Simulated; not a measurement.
# C4H10O2: geometry at several levels, part 2 of 3

Wanted for C4H10O2: geometry at several levels.

Gaussian bases.

**4. Relaxation, HF/6-31G***

Contents of input.yaml:

```yaml
crystal:
  periodic: [false, false, false]
  atoms:
    - { symbol: C, position_ang: [-0.66986992, 0.47944006, 1.15520835] }
    - { symbol: C, position_ang: [0.43856854, 1.34816372, 0.49905044] }
    - { symbol: C, position_ang: [1.46117671, 0.30755625, 0.00033388] }
    - { symbol: O, position_ang: [0.71904477, -0.90469824, -0.17576782] }
    - { symbol: C, position_ang: [-0.15967246, -0.96135264, 0.95336622] }
    - { symbol: O, position_ang: [-1.26479457, -0.00667387, -1.92150241] }
    - { symbol: H, position_ang: [-1.6189361, 0.61469758, 0.60423779] }
    - { symbol: H, position_ang: [-0.83397167, 0.71452928, 2.2249567] }
    - { symbol: H, position_ang: [0.89752069, 2.07170793, 1.2008828] }
    - { symbol: H, position_ang: [0.01891106, 1.91197014, -0.35561156] }
    - { symbol: H, position_ang: [2.26862653, 0.14243223, 0.75403518] }
    - { symbol: H, position_ang: [1.93425806, 0.55781255, -0.96913257] }
    - { symbol: H, position_ang: [-0.9555341, -1.69695432, 0.72432224] }
    - { symbol: H, position_ang: [0.40526275, -1.3215764, 1.84686862] }
    - { symbol: H, position_ang: [-0.50456603, -0.47626563, -1.50157798] }
    - { symbol: H, position_ang: [-1.84048428, -0.73627866, -2.21144987] }
basis:
  gaussian: { orbitals: "6-31G*" }
hamiltonian:
  xc: hf
relax:
  f_tol: 0.004
  max_steps: 150
```

Launch:

```bash
$ dft run input.yaml --threads 4 --pin off --max-ram 10240MiB --backend cpu --events-out ev --progress --plain --runs-dir out
```

Standard output:

```text
Warning: RAYON_NUM_THREADS=4 ignored (pool sized by the plan → 4); use --threads N
The last accepted step is kept in <dir> (removed where the run ends without a failure and the disk answers)
Engine: dft, aarch64-unknown-linux-gnu
Functional definition: HF
  exchange = exact_x
  correlation = 0
1283 factors; integrals over basis functions are off by at most 3.6e-4 eV
mean field evaluation 1: about -8349.6363 eV, gradient 4.1e1 eV
mean field evaluation 2: about -8349.7416 eV, gradient 4.1e1 eV
mean field evaluation 4: about -8353.5019 eV, gradient 4.1e0 eV
mean field evaluation 8: about -8353.5507 eV, gradient 2.5e-1 eV
mean field -8353.55084403 eV, -306.9873312780 hartree, gradient 1.2e-5 eV, S^2 0.000000; 0 other end points of the search recorded, 0 dependent functions left out
the calculation of the forces begins
reference -8353.55084403 eV, -306.9873312780 hartree; 25, 25 occupied and 85, 85 virtual orbitals, 1283 factors
relax step   1: F+E_penalty+E_count = -8353.55084403 eV  Δ(F+E_penalty+E_count) = +0.000e0 eV  max|allowed force component| = 2.107e0 eV/Å  Δτ_max = 0.0000 Å  (34 SCF iters, accepted)
these checks for a lower state are left out or cut short: starts, cluster_reference, orbital_swaps, neighbouring_geometries, increment
1283 factors; integrals over basis functions are off by at most 3.4e-4 eV
mean field evaluation 16: about -8353.7416 eV, gradient 1.9e-4 eV
mean field -8353.74164882 eV, -306.9943432248 hartree, gradient 2.5e-5 eV, S^2 0.000000; 0 other end points of the search recorded, 0 dependent functions left out
the calculation of the forces begins
reference -8353.74164882 eV, -306.9943432248 hartree; 25, 25 occupied and 85, 85 virtual orbitals, 1283 factors
relax step   2: F+E_penalty+E_count = -8353.74164882 eV  Δ(F+E_penalty+E_count) = -1.908e-1 eV  max|allowed force component| = 9.345e-1 eV/Å  Δτ_max = 0.1924 Å  (31 SCF iters, accepted)
these checks for a lower state are left out or cut short: starts, cluster_reference, orbital_swaps, neighbouring_geometries, increment
1283 factors; integrals over basis functions are off by at most 3.4e-4 eV
mean field -8353.70818908 eV, -306.9931136017 hartree, gradient 1.7e-5 eV, S^2 0.000000; 0 other end points of the search recorded, 0 dependent functions left out
the calculation of the forces begins
reference -8353.70818908 eV, -306.9931136017 hartree; 25, 25 occupied and 85, 85 virtual orbitals, 1283 factors
relax step   3: F+E_penalty+E_count = -8353.70818908 eV  Δ(F+E_penalty+E_count) = +3.346e-2 eV  max|allowed force component| = 2.405e0 eV/Å  Δτ_max = 0.1912 Å  (32 SCF iters, rejected (line search))
[... from here on, the SCF cycles and remarks between the steps are left out ...]
relax step   4: F+E_penalty+E_count = -8353.76954071 eV  Δ(F+E_penalty+E_count) = -2.789e-2 eV  max|allowed force component| = 4.360e-1 eV/Å  Δτ_max = 0.0956 Å  (32 SCF iters, accepted)
relax step   5: F+E_penalty+E_count = -8353.77767706 eV  Δ(F+E_penalty+E_count) = -8.136e-3 eV  max|allowed force component| = 1.404e-1 eV/Å  Δτ_max = 0.1000 Å  (31 SCF iters, accepted)
relax step   6: F+E_penalty+E_count = -8353.78019294 eV  Δ(F+E_penalty+E_count) = -2.516e-3 eV  max|allowed force component| = 1.337e-1 eV/Å  Δτ_max = 0.1269 Å  (31 SCF iters, accepted)
relax step   7: F+E_penalty+E_count = -8353.78196546 eV  Δ(F+E_penalty+E_count) = -1.773e-3 eV  max|allowed force component| = 1.644e-1 eV/Å  Δτ_max = 0.0318 Å  (32 SCF iters, accepted)
relax step   8: F+E_penalty+E_count = -8353.78447956 eV  Δ(F+E_penalty+E_count) = -2.514e-3 eV  max|allowed force component| = 2.137e-2 eV/Å  Δτ_max = 0.0869 Å  (31 SCF iters, accepted)
relax step   9: F+E_penalty+E_count = -8353.78474309 eV  Δ(F+E_penalty+E_count) = -2.635e-4 eV  max|allowed force component| = 3.896e-2 eV/Å  Δτ_max = 0.0205 Å  (32 SCF iters, accepted)
relax step  10: F+E_penalty+E_count = -8353.78040443 eV  Δ(F+E_penalty+E_count) = +4.339e-3 eV  max|allowed force component| = 5.377e-1 eV/Å  Δτ_max = 0.1096 Å  (31 SCF iters, rejected (line search))
relax step  11: F+E_penalty+E_count = -8353.78500072 eV  Δ(F+E_penalty+E_count) = -2.576e-4 eV  max|allowed force component| = 8.356e-2 eV/Å  Δτ_max = 0.0547 Å  (31 SCF iters, accepted)
relax step  12: F+E_penalty+E_count = -8353.78580415 eV  Δ(F+E_penalty+E_count) = -8.034e-4 eV  max|allowed force component| = 5.028e-2 eV/Å  Δτ_max = 0.0388 Å  (32 SCF iters, accepted)
relax step  13: F+E_penalty+E_count = -8353.78550533 eV  Δ(F+E_penalty+E_count) = +2.988e-4 eV  max|allowed force component| = 1.572e-1 eV/Å  Δτ_max = 0.0642 Å  (31 SCF iters, rejected (line search))
relax step  14: F+E_penalty+E_count = -8353.78496548 eV  Δ(F+E_penalty+E_count) = +8.387e-4 eV  max|allowed force component| = 1.098e-1 eV/Å  Δτ_max = 0.0321 Å  (32 SCF iters, rejected (line search))
relax step  15: F+E_penalty+E_count = -8353.78602709 eV  Δ(F+E_penalty+E_count) = -2.229e-4 eV  max|allowed force component| = 1.288e-2 eV/Å  Δτ_max = 0.0160 Å  (32 SCF iters, accepted)
relax step  16: F+E_penalty+E_count = -8353.78590693 eV  Δ(F+E_penalty+E_count) = +1.202e-4 eV  max|allowed force component| = 1.388e-1 eV/Å  Δτ_max = 0.0639 Å  (31 SCF iters, rejected (line search))
relax step  17: F+E_penalty+E_count = -8353.78597323 eV  Δ(F+E_penalty+E_count) = +5.387e-5 eV  max|allowed force component| = 3.275e-2 eV/Å  Δτ_max = 0.0319 Å  (32 SCF iters, rejected (line search))
relax step  18: F+E_penalty+E_count = -8353.78612707 eV  Δ(F+E_penalty+E_count) = -9.998e-5 eV  max|allowed force component| = 9.415e-3 eV/Å  Δτ_max = 0.0155 Å  (25 SCF iters, accepted)
relax step  19: F+E_penalty+E_count = -8353.78621888 eV  Δ(F+E_penalty+E_count) = -9.180e-5 eV  max|allowed force component| = 3.708e-2 eV/Å  Δτ_max = 0.0367 Å  (32 SCF iters, accepted)
relax step  20: F+E_penalty+E_count = -8353.78623376 eV  Δ(F+E_penalty+E_count) = -1.489e-5 eV  max|allowed force component| = 6.805e-2 eV/Å  Δτ_max = 0.0306 Å  (32 SCF iters, accepted)
relax step  21: F+E_penalty+E_count = -8353.78632315 eV  Δ(F+E_penalty+E_count) = -8.938e-5 eV  max|allowed force component| = 3.641e-2 eV/Å  Δτ_max = 0.0089 Å  (25 SCF iters, accepted)
relax step  22: F+E_penalty+E_count = -8353.78534751 eV  Δ(F+E_penalty+E_count) = +9.756e-4 eV  max|allowed force component| = 8.038e-2 eV/Å  Δτ_max = 0.0076 Å  (25 SCF iters, rejected (line search))
relax step  23: F+E_penalty+E_count = -8353.78636107 eV  Δ(F+E_penalty+E_count) = -3.793e-5 eV  max|allowed force component| = 2.319e-2 eV/Å  Δτ_max = 0.0038 Å  (24 SCF iters, accepted)
relax step  24: F+E_penalty+E_count = -8353.78655551 eV  Δ(F+E_penalty+E_count) = -1.944e-4 eV  max|allowed force component| = 2.524e-2 eV/Å  Δτ_max = 0.0428 Å  (31 SCF iters, accepted)
relax step  25: F+E_penalty+E_count = -8353.78667598 eV  Δ(F+E_penalty+E_count) = -1.205e-4 eV  max|allowed force component| = 5.621e-2 eV/Å  Δτ_max = 0.0554 Å  (31 SCF iters, accepted)
relax step  26: F+E_penalty+E_count = -8353.78684637 eV  Δ(F+E_penalty+E_count) = -1.704e-4 eV  max|allowed force component| = 3.700e-2 eV/Å  Δτ_max = 0.0075 Å  (24 SCF iters, accepted)
relax step  27: F+E_penalty+E_count = -8353.78745968 eV  Δ(F+E_penalty+E_count) = -6.133e-4 eV  max|allowed force component| = 8.104e-2 eV/Å  Δτ_max = 0.0905 Å  (30 SCF iters, accepted)
relax step  28: F+E_penalty+E_count = -8353.78791212 eV  Δ(F+E_penalty+E_count) = -4.524e-4 eV  max|allowed force component| = 9.373e-2 eV/Å  Δτ_max = 0.0336 Å  (31 SCF iters, accepted)
relax step  29: F+E_penalty+E_count = -8353.78078309 eV  Δ(F+E_penalty+E_count) = +7.129e-3 eV  max|allowed force component| = 5.855e-1 eV/Å  Δτ_max = 0.1815 Å  (31 SCF iters, rejected (line search))
relax step  30: F+E_penalty+E_count = -8353.78575152 eV  Δ(F+E_penalty+E_count) = +2.161e-3 eV  max|allowed force component| = 1.670e-1 eV/Å  Δτ_max = 0.0383 Å  (31 SCF iters, rejected (line search))
relax step  31: F+E_penalty+E_count = -8353.78863559 eV  Δ(F+E_penalty+E_count) = -7.235e-4 eV  max|allowed force component| = 4.458e-2 eV/Å  Δτ_max = 0.0182 Å  (31 SCF iters, accepted)
relax step  32: F+E_penalty+E_count = -8353.78961083 eV  Δ(F+E_penalty+E_count) = -9.752e-4 eV  max|allowed force component| = 7.040e-2 eV/Å  Δτ_max = 0.0710 Å  (31 SCF iters, accepted)
relax step  33: F+E_penalty+E_count = -8353.78730168 eV  Δ(F+E_penalty+E_count) = +2.309e-3 eV  max|allowed force component| = 2.284e-1 eV/Å  Δτ_max = 0.1480 Å  (30 SCF iters, rejected (line search))
relax step  34: F+E_penalty+E_count = -8353.76301404 eV  Δ(F+E_penalty+E_count) = +2.660e-2 eV  max|allowed force component| = 5.514e-1 eV/Å  Δτ_max = 0.0533 Å  (31 SCF iters, rejected (line search))
relax step  35: F+E_penalty+E_count = -8353.79019126 eV  Δ(F+E_penalty+E_count) = -5.804e-4 eV  max|allowed force component| = 3.335e-2 eV/Å  Δτ_max = 0.0266 Å  (31 SCF iters, accepted)
relax step  36: F+E_penalty+E_count = -8353.79142171 eV  Δ(F+E_penalty+E_count) = -1.230e-3 eV  max|allowed force component| = 3.945e-2 eV/Å  Δτ_max = 0.0732 Å  (31 SCF iters, accepted)
relax step  37: F+E_penalty+E_count = -8353.79156551 eV  Δ(F+E_penalty+E_count) = -1.438e-4 eV  max|allowed force component| = 1.668e-1 eV/Å  Δτ_max = 0.1099 Å  (30 SCF iters, accepted)
relax step  38: F+E_penalty+E_count = -8353.79211837 eV  Δ(F+E_penalty+E_count) = -5.529e-4 eV  max|allowed force component| = 9.609e-2 eV/Å  Δτ_max = 0.0361 Å  (31 SCF iters, accepted)
relax step  39: F+E_penalty+E_count = -8353.79250553 eV  Δ(F+E_penalty+E_count) = -3.872e-4 eV  max|allowed force component| = 2.763e-1 eV/Å  Δτ_max = 0.0751 Å  (31 SCF iters, accepted)
relax step  40: F+E_penalty+E_count = -8353.79589271 eV  Δ(F+E_penalty+E_count) = -3.387e-3 eV  max|allowed force component| = 2.041e-2 eV/Å  Δτ_max = 0.0546 Å  (30 SCF iters, accepted)
relax step  41: F+E_penalty+E_count = -8353.79708834 eV  Δ(F+E_penalty+E_count) = -1.196e-3 eV  max|allowed force component| = 1.306e-1 eV/Å  Δτ_max = 0.0699 Å  (30 SCF iters, accepted)
relax step  42: F+E_penalty+E_count = -8353.79809887 eV  Δ(F+E_penalty+E_count) = -1.011e-3 eV  max|allowed force component| = 1.319e-1 eV/Å  Δτ_max = 0.0416 Å  (31 SCF iters, accepted)
relax step  43: F+E_penalty+E_count = -8353.79997122 eV  Δ(F+E_penalty+E_count) = -1.872e-3 eV  max|allowed force component| = 1.391e-1 eV/Å  Δτ_max = 0.0902 Å  (30 SCF iters, accepted)
relax step  44: F+E_penalty+E_count = -8353.78911047 eV  Δ(F+E_penalty+E_count) = +1.086e-2 eV  max|allowed force component| = 7.708e-1 eV/Å  Δτ_max = 0.1493 Å  (31 SCF iters, rejected (line search))
relax step  45: F+E_penalty+E_count = -8353.79747797 eV  Δ(F+E_penalty+E_count) = +2.493e-3 eV  max|allowed force component| = 2.664e-1 eV/Å  Δτ_max = 0.0546 Å  (31 SCF iters, rejected (line search))
relax step  46: F+E_penalty+E_count = -8353.80105079 eV  Δ(F+E_penalty+E_count) = -1.080e-3 eV  max|allowed force component| = 5.715e-2 eV/Å  Δτ_max = 0.0271 Å  (32 SCF iters, accepted)
relax step  47: F+E_penalty+E_count = -8353.80186218 eV  Δ(F+E_penalty+E_count) = -8.114e-4 eV  max|allowed force component| = 1.167e-1 eV/Å  Δτ_max = 0.0912 Å  (30 SCF iters, accepted)
relax step  48: F+E_penalty+E_count = -8353.80133950 eV  Δ(F+E_penalty+E_count) = +5.227e-4 eV  max|allowed force component| = 1.897e-1 eV/Å  Δτ_max = 0.0386 Å  (31 SCF iters, rejected (line search))
relax step  49: F+E_penalty+E_count = -8353.80289827 eV  Δ(F+E_penalty+E_count) = -1.036e-3 eV  max|allowed force component| = 4.263e-2 eV/Å  Δτ_max = 0.0193 Å  (32 SCF iters, accepted)
relax step  50: F+E_penalty+E_count = -8353.80291686 eV  Δ(F+E_penalty+E_count) = -1.859e-5 eV  max|allowed force component| = 7.735e-2 eV/Å  Δτ_max = 0.0245 Å  (32 SCF iters, accepted)
relax step  51: F+E_penalty+E_count = -8353.80359914 eV  Δ(F+E_penalty+E_count) = -6.823e-4 eV  max|allowed force component| = 2.043e-2 eV/Å  Δτ_max = 0.0395 Å  (31 SCF iters, accepted)
relax step  52: F+E_penalty+E_count = -8353.80383520 eV  Δ(F+E_penalty+E_count) = -2.361e-4 eV  max|allowed force component| = 2.492e-2 eV/Å  Δτ_max = 0.0330 Å  (31 SCF iters, accepted)
relax step  53: F+E_penalty+E_count = -8353.80416522 eV  Δ(F+E_penalty+E_count) = -3.300e-4 eV  max|allowed force component| = 3.723e-2 eV/Å  Δτ_max = 0.0774 Å  (31 SCF iters, accepted)
relax step  54: F+E_penalty+E_count = -8353.80434152 eV  Δ(F+E_penalty+E_count) = -1.763e-4 eV  max|allowed force component| = 3.324e-2 eV/Å  Δτ_max = 0.0235 Å  (32 SCF iters, accepted)
relax step  55: F+E_penalty+E_count = -8353.80424175 eV  Δ(F+E_penalty+E_count) = +9.977e-5 eV  max|allowed force component| = 9.084e-2 eV/Å  Δτ_max = 0.1021 Å  (30 SCF iters, rejected (line search))
relax step  56: F+E_penalty+E_count = -8353.80457612 eV  Δ(F+E_penalty+E_count) = -2.346e-4 eV  max|allowed force component| = 2.368e-2 eV/Å  Δτ_max = 0.0501 Å  (31 SCF iters, accepted)
relax step  57: F+E_penalty+E_count = -8353.80467795 eV  Δ(F+E_penalty+E_count) = -1.018e-4 eV  max|allowed force component| = 3.730e-2 eV/Å  Δτ_max = 0.0454 Å  (31 SCF iters, accepted)
relax step  58: F+E_penalty+E_count = -8353.80473044 eV  Δ(F+E_penalty+E_count) = -5.249e-5 eV  max|allowed force component| = 3.344e-2 eV/Å  Δτ_max = 0.0191 Å  (32 SCF iters, accepted)
relax step  59: F+E_penalty+E_count = -8353.80481839 eV  Δ(F+E_penalty+E_count) = -8.795e-5 eV  max|allowed force component| = 2.312e-2 eV/Å  Δτ_max = 0.0359 Å  (32 SCF iters, accepted)
relax step  60: F+E_penalty+E_count = -8353.80482114 eV  Δ(F+E_penalty+E_count) = -2.757e-6 eV  max|allowed force component| = 3.978e-2 eV/Å  Δτ_max = 0.0492 Å  (31 SCF iters, accepted)
relax step  61: F+E_penalty+E_count = -8353.80484633 eV  Δ(F+E_penalty+E_count) = -2.519e-5 eV  max|allowed force component| = 5.080e-2 eV/Å  Δτ_max = 0.0197 Å  (32 SCF iters, accepted)
relax step  62: F+E_penalty+E_count = -8353.80490238 eV  Δ(F+E_penalty+E_count) = -5.605e-5 eV  max|allowed force component| = 2.183e-2 eV/Å  Δτ_max = 0.0137 Å  (25 SCF iters, accepted)
relax step  63: F+E_penalty+E_count = -8353.80492469 eV  Δ(F+E_penalty+E_count) = -2.232e-5 eV  max|allowed force component| = 1.647e-2 eV/Å  Δτ_max = 0.0102 Å  (24 SCF iters, accepted)
relax step  64: F+E_penalty+E_count = -8353.80496438 eV  Δ(F+E_penalty+E_count) = -3.969e-5 eV  max|allowed force component| = 1.331e-2 eV/Å  Δτ_max = 0.0337 Å  (32 SCF iters, accepted)
relax step  65: F+E_penalty+E_count = -8353.80497363 eV  Δ(F+E_penalty+E_count) = -9.246e-6 eV  max|allowed force component| = 2.686e-2 eV/Å  Δτ_max = 0.0396 Å  (32 SCF iters, accepted)
relax step  66: F+E_penalty+E_count = -8353.80498293 eV  Δ(F+E_penalty+E_count) = -9.309e-6 eV  max|allowed force component| = 1.431e-2 eV/Å  Δτ_max = 0.0088 Å  (24 SCF iters, accepted)
relax step  67: F+E_penalty+E_count = -8353.80498882 eV  Δ(F+E_penalty+E_count) = -5.891e-6 eV  max|allowed force component| = 4.893e-3 eV/Å  Δτ_max = 0.0044 Å  (24 SCF iters, accepted)
relax step  68: F+E_penalty+E_count = -8353.80499362 eV  Δ(F+E_penalty+E_count) = -4.799e-6 eV  max|allowed force component| = 1.564e-3 eV/Å  Δτ_max = 0.0094 Å  (24 SCF iters, accepted)
relax step  69: F+E_penalty+E_count = -8353.80499743 eV  Δ(F+E_penalty+E_count) = -3.803e-6 eV  max|allowed force component| = 1.258e-3 eV/Å  Δτ_max = 0.0147 Å  (26 SCF iters, accepted)
relax step  70: F+E_penalty+E_count = -8353.80499783 eV  Δ(F+E_penalty+E_count) = -4.005e-7 eV  max|allowed force component| = 5.405e-3 eV/Å  Δτ_max = 0.0158 Å  (25 SCF iters, accepted)
relax step  71: F+E_penalty+E_count = -8353.80500038 eV  Δ(F+E_penalty+E_count) = -2.552e-6 eV  max|allowed force component| = 6.529e-3 eV/Å  Δτ_max = 0.0037 Å  (24 SCF iters, accepted)
relax step  72: F+E_penalty+E_count = -8353.80500177 eV  Δ(F+E_penalty+E_count) = -1.393e-6 eV  max|allowed force component| = 3.128e-3 eV/Å  Δτ_max = 0.0065 Å  (24 SCF iters, accepted)
these checks for a lower state are left out or cut short: starts, cluster_reference, orbital_swaps, neighbouring_geometries, increment
1283 factors; integrals over basis functions are off by at most 3.3e-4 eV
mean field -8353.80500275 eV, -306.9966714387 hartree, gradient 2.4e-5 eV, S^2 0.000000; 0 other end points of the search recorded, 0 dependent functions left out
the calculation of the forces begins
reference -8353.80500275 eV, -306.9966714387 hartree; 25, 25 occupied and 85, 85 virtual orbitals, 1283 factors
relax step  73: F+E_penalty+E_count = -8353.80500275 eV  Δ(F+E_penalty+E_count) = -9.803e-7 eV  max|allowed force component| = 1.616e-3 eV/Å  Δτ_max = 0.0061 Å  (24 SCF iters, accepted)
1283 factors; integrals over basis functions are off by at most 3.3e-4 eV
mean field evaluation 512: about -8353.8050 eV, gradient 1.5e-4 eV
mean field -8353.80500275 eV, -306.9966714387 hartree, gradient 2.4e-5 eV, S^2 0.000000; 1 other end points of the search recorded, 0 dependent functions left out
the calculation of the forces begins
reference -8353.80500275 eV, -306.9966714387 hartree; 25, 25 occupied and 85, 85 virtual orbitals, 1283 factors
Total energy: -8353.80500275 eV, -306.9966714387 hartree
Atom 0 at    -0.594684     0.737360     1.357742 Å, force     0.000083    -0.000538    -0.000833 eV/Å
Atom 1 at     0.769782     1.354788     1.045798 Å, force     0.000938     0.000192    -0.000065 eV/Å
Atom 2 at     1.179763     0.596015    -0.217591 Å, force    -0.000093     0.000371     0.000040 eV/Å
Atom 3 at     0.516022    -0.654904    -0.159265 Å, force     0.000311    -0.000205     0.000279 eV/Å
Atom 4 at    -0.370425    -0.712045     0.942681 Å, force    -0.000032     0.000245     0.000134 eV/Å
Atom 5 at    -1.315773    -1.061072    -2.389929 Å, force    -0.000265     0.001045     0.000441 eV/Å
Atom 6 at    -1.365664     1.187908     0.741039 Å, force    -0.000001     0.000133     0.000231 eV/Å
Atom 7 at    -0.887808     0.836513     2.396087 Å, force     0.000182    -0.000046     0.000206 eV/Å
Atom 8 at     1.466919     1.153646     1.853349 Å, force    -0.000249     0.000125    -0.000054 eV/Å
Atom 9 at     0.736109     2.426575     0.891991 Å, force     0.000029     0.000132    -0.000104 eV/Å
Atom 10 at     2.246770     0.423664    -0.284015 Å, force    -0.000817     0.000224     0.000004 eV/Å
Atom 11 at     0.860032     1.114725    -1.114962 Å, force     0.000262    -0.000024     0.000099 eV/Å
Atom 12 at    -1.271793    -1.219028     0.626606 Å, force    -0.000541    -0.000294    -0.000237 eV/Å
Atom 13 at     0.088994    -1.285730     1.742817 Å, force    -0.000084    -0.000314     0.000231 eV/Å
Atom 14 at    -0.617267    -0.987530    -1.746418 Å, force     0.000324     0.000570     0.000956 eV/Å
Atom 15 at    -1.145436    -1.866375    -2.857710 Å, force    -0.000049    -0.001616    -0.001328 eV/Å
Dipole moment:     0.312311     0.075544     0.427206 e Å
```

It took 2.1 min on 4 threads of Arm Neoverse N1, shared host; peak memory 0.24 GiB.

The steps of the relaxation:

```csv
step,energy from step 1 (eV),largest force component (eV/Å)
1,0.0000,2.1066
2,-0.1908,0.9345
3,-0.1573,2.4048
4,-0.2187,0.4360
5,-0.2268,0.1404
6,-0.2293,0.1337
7,-0.2311,0.1644
8,-0.2336,0.0214
9,-0.2339,0.0390
10,-0.2296,0.5377
11,-0.2342,0.0836
12,-0.2350,0.0503
13,-0.2347,0.1572
14,-0.2341,0.1098
15,-0.2352,0.0129
16,-0.2351,0.1388
17,-0.2351,0.0328
18,-0.2353,0.0094
19,-0.2354,0.0371
20,-0.2354,0.0681
21,-0.2355,0.0364
22,-0.2345,0.0804
23,-0.2355,0.0232
24,-0.2357,0.0252
25,-0.2358,0.0562
26,-0.2360,0.0370
27,-0.2366,0.0810
28,-0.2371,0.0937
29,-0.2299,0.5855
30,-0.2349,0.1670
31,-0.2378,0.0446
32,-0.2388,0.0704
33,-0.2365,0.2284
34,-0.2122,0.5514
35,-0.2393,0.0334
36,-0.2406,0.0395
37,-0.2407,0.1668
38,-0.2413,0.0961
39,-0.2417,0.2763
40,-0.2450,0.0204
41,-0.2462,0.1306
42,-0.2473,0.1319
43,-0.2491,0.1391
44,-0.2383,0.7708
45,-0.2466,0.2664
46,-0.2502,0.0571
47,-0.2510,0.1167
48,-0.2505,0.1897
49,-0.2521,0.0426
50,-0.2521,0.0774
51,-0.2528,0.0204
52,-0.2530,0.0249
53,-0.2533,0.0372
54,-0.2535,0.0332
55,-0.2534,0.0908
56,-0.2537,0.0237
57,-0.2538,0.0373
58,-0.2539,0.0334
59,-0.2540,0.0231
60,-0.2540,0.0398
61,-0.2540,0.0508
62,-0.2541,0.0218
63,-0.2541,0.0165
64,-0.2541,0.0133
65,-0.2541,0.0269
66,-0.2541,0.0143
67,-0.2541,0.0049
68,-0.2542,0.0016
69,-0.2542,0.0013
70,-0.2542,0.0054
71,-0.2542,0.0065
72,-0.2542,0.0031
73,-0.2542,0.0016
```

Step 1 is the start. Steps 3, 10, 13, 14, 16, 17, 22, 29 and more were tried and not accepted.

Before: Bond lengths (14 of 15 bonds, heavy atoms first): C1–C2 1.554 Å, C2–C3 1.542 Å, C3–O4 1.432 Å, C1–C5 1.542 Å, O4–C5 1.432 Å, C1–H7 1.106 Å, C1–H8 1.108 Å, C2–H9 1.108 Å, C2–H10 1.107 Å, C3–H11 1.117 Å, C3–H12 1.107 Å, C5–H13 1.108 Å, C5–H14 1.117 Å, O6–H15 0.987 Å. Angles (14 of 26 angles, heavy atoms first): C1–C2–C3 103.4°, C2–C1–C5 103.4°, C2–C3–O4 105.5°, C3–O4–C5 104.7°, C1–C5–O4 105.6°, C1–C2–H9 113.2°, C1–C2–H10 109.9°, C3–C2–H9 111.8°, C3–C2–H10 110.2°, C2–C1–H7 109.5°, C2–C1–H8 113.3°, C5–C1–H7 109.5°, C5–C1–H8 112.0°, C2–C3–H11 111.2°.

After: Bond lengths (14 of 15 bonds, heavy atoms first): C1–C2 1.530 Å, C2–C3 1.530 Å, C3–O4 1.417 Å, C1–C5 1.524 Å, O4–C5 1.415 Å, C1–H7 1.085 Å, C1–H8 1.083 Å, C2–H9 1.086 Å, C2–H10 1.083 Å, C3–H11 1.083 Å, C3–H12 1.085 Å, C5–H13 1.081 Å, C5–H14 1.086 Å, O6–H15 0.953 Å. Angles (14 of 26 angles, heavy atoms first): C1–C2–C3 102.0°, C2–C1–C5 101.4°, C2–C3–O4 106.2°, C3–O4–C5 111.2°, C1–C5–O4 105.4°, C1–C2–H9 110.3°, C1–C2–H10 113.6°, C3–C2–H9 110.5°, C3–C2–H10 112.4°, C2–C1–H7 110.5°, C2–C1–H8 113.6°, C5–C1–H7 110.2°, C5–C1–H8 112.8°, C2–C3–H11 113.2°.

(Part 2 of 3 ends here.)
